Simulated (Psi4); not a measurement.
# MN15/def2-TZVP (sweep point 3) run of CH3ClSi (SMILES C[Si]Cl)

What is the vertical singlet–triplet gap of CH3ClSi at MN15/def2-TZVP (sweep point 3)? 

The results are computed with Psi4 1.11.

## (1) Starting point

CH3ClSi has 6 atoms, charge 0, and is taken as a singlet. SMILES: `C[Si]Cl`. The coordinates come from a PBE0-D4/def2-TZVP relaxation.

Bond lengths: C1–Si2 1.887 Å, Si2–Cl3 2.093 Å, C1–H4 1.096 Å, C1–H5 1.093 Å, C1–H6 1.096 Å. Angles: C1–Si2–Cl3 98.3°, Si2–C1–H4 110.2°, Si2–C1–H5 111.6°, Si2–C1–H6 110.2°, H4–C1–H5 109.0°, H4–C1–H6 106.7°, H5–C1–H6 109.0°.

## (2) A single-point energy at MN15/def2-TZVP (sweep point 3)

job.dat reads:

```
memory 1600 mb

molecule m {
  0 1
  C     -0.420900     0.376200    -0.177100
  Si     0.228200    -0.642100     1.273100
  Cl     1.857700    -1.533900     0.308500
  H      0.353800     1.065800    -0.531400
  H     -1.308700     0.949900     0.100100
  H     -0.668100    -0.280000    -1.019400
  symmetry c1
}

set globals {
  basis                def2-TZVP
  puream               true
  scf_type             pk
  dft_radial_points    99
  dft_spherical_points 590
}

energy("mn15")
print_variables()
```

On the command line:

```sh
$ psi4 -i job.dat -o job.out -n 1
```

job.out:

```text
[...]
  Running in c1 symmetry.
[...]
  Nuclear repulsion =  128.153233316674090
[...]
  Multiplicity = 1
[...]
  Nalpha       = 20
  Nbeta        = 20
[...]
    Number of basis functions: 123
[...]
   @RKS iter   1:  -789.13064218343561   -2.99180e-01   6.44283e-03 DIIS/ADIIS
[...]
   @RKS iter   8:  -789.38833920238778   -1.02497e-07   6.89077e-07 DIIS
[...]
    Orbital Energies [Eh]
    ---------------------
    Doubly Occupied:
       1A   -100.333086     2A    -65.298641     3A    -10.032143
       4A     -9.157231     5A     -7.172970     6A     -7.169628
       7A     -7.166108     8A     -5.188929     9A     -3.716727
      10A     -3.710351    11A     -3.702713    12A     -0.853680
      13A     -0.751443    14A     -0.514905    15A     -0.462762
      16A     -0.458285    17A     -0.402025    18A     -0.378683
      19A     -0.366994    20A     -0.267182
[...]
  @RKS Final Energy:  -789.38833920238778
   => Energetics <=
    Nuclear Repulsion Energy =            128.1532333166740898
    One-Electron Energy =               -1345.1740256824587050
    Two-Electron Energy =                 459.2956748740014064
    DFT Exchange-Correlation Energy =     -31.6632217106044678
    Empirical Dispersion Energy =           0.0000000000000000
    VV10 Nonlocal Energy =                  0.0000000000000000
    Total Energy =                       -789.3883392023877832
[...]
 Multipole Moments:
 ------------------------------------------------------------------------------------
     Multipole            Electronic (a.u.)      Nuclear  (a.u.)        Total (a.u.)
 ------------------------------------------------------------------------------------
 L = 1.  Multiply by 2.5417464519 to convert [e a0] to [Debye]
 Dipole X            :          4.2957152           -4.8083688           -0.5126537
 Dipole Y            :         -4.1790274            4.6253043            0.4462769
 Dipole Z            :          2.5135005           -2.6683698           -0.1548693
 Magnitude           :                                                    0.6971093
[...]
```

It took 20 s on 1 thread of Intel Xeon 6975P-C (Granite Rapids), shared host; peak memory 0.8 GiB.

## (3) The triplet at the same level

ch3clsi.dat reads:

```
memory 1.6 GB

molecule {
  0 3
  C     -0.420900     0.376200    -0.177100
  Si     0.228200    -0.642100     1.273100
  Cl     1.857700    -1.533900     0.308500
  H      0.353800     1.065800    -0.531400
  H     -1.308700     0.949900     0.100100
  H     -0.668100    -0.280000    -1.019400
  symmetry c1
}

set {
  basis                def2-TZVP
  reference            uks
  puream               true
  scf_type             pk
  dft_radial_points    99
  dft_spherical_points 590
  maxiter              150
}

e_tot = energy('mn15')
```

On the command line:

```sh
$ psi4 -i ch3clsi.dat -o ch3clsi.out -n 1
```

ch3clsi.out:

```text
[...]
  Running in c1 symmetry.
[...]
  Nuclear repulsion =  128.153233316674090
[...]
  Multiplicity = 3
[...]
  Nalpha       = 21
  Nbeta        = 19
[...]
    Number of basis functions: 123
[...]
   @UKS iter   1:  -789.06482485763149   -2.33363e-01   6.31723e-03 DIIS/ADIIS
[...]
   @UKS iter  10:  -789.32322702341401   -4.46801e-08   4.25552e-07 DIIS
[...]
   @S^2 Observed:                2.002998088E+00
[...]
    Orbital Energies [Eh]
    ---------------------
    Alpha Occupied:
       1A   -100.332648     2A    -65.299156     3A    -10.056001
       4A     -9.156191     5A     -7.173761     6A     -7.166118
       7A     -7.165680     8A     -5.190992     9A     -3.715063
      10A     -3.713447    11A     -3.711114    12A     -0.852497
      13A     -0.761186    14A     -0.527925    15A     -0.472674
      16A     -0.466396    17A     -0.409969    18A     -0.379676
      19A     -0.371947    20A     -0.304051    21A     -0.195746
    Alpha Virtual:
      22A      0.009515    23A      0.057053    24A      0.106422
      25A      0.131095    26A      0.131573    27A      0.174687
[...]
  @UKS Final Energy:  -789.32322702341401
   => Energetics <=
    Nuclear Repulsion Energy =            128.1532333166740898
    One-Electron Energy =               -1345.0446387155097909
    Two-Electron Energy =                 459.2266830419164876
    DFT Exchange-Correlation Energy =     -31.6585046664947001
    Empirical Dispersion Energy =           0.0000000000000000
    VV10 Nonlocal Energy =                  0.0000000000000000
    Total Energy =                       -789.3232270234140060
[...]
 Multipole Moments:
 ------------------------------------------------------------------------------------
     Multipole            Electronic (a.u.)      Nuclear  (a.u.)        Total (a.u.)
 ------------------------------------------------------------------------------------
 L = 1.  Multiply by 2.5417464519 to convert [e a0] to [Debye]
 Dipole X            :          4.1588255           -4.8083688           -0.6495433
 Dipole Y            :         -4.1557418            4.6253043            0.4695624
 Dipole Z            :          2.7377311           -2.6683698            0.0693614
 Magnitude           :                                                    0.8044914
[...]
```

It took 35 s on 1 thread of Intel Xeon 6975P-C (Granite Rapids), shared host; peak memory 0.8 GiB.

## (4) Outcome

Level: MN15/def2-TZVP (sweep point 3).

| quantity | value |
| --- | --- |
| singlet: total energy | -789.38834 Eh |
| singlet: dipole moment | 1.77 D |
| singlet: HOMO energy | -7.27 eV |
| singlet: LUMO energy | -2.05 eV |
| singlet: HOMO–LUMO gap | 5.22 eV |
| triplet: total energy | -789.32323 Eh |
| triplet: dipole moment | 2.04 D |
| triplet: HOMO energy (highest over α and β) | -5.33 eV |
| triplet: LUMO energy (lowest over α and β) | -3.58 eV |
| triplet: ⟨S²⟩ | 2.003 |
| vertical energy of the triplet above the singlet | 1.772 eV |

**Reading.** At this shape the triplet lies 1.77 eV (41 kcal/mol) above the singlet.
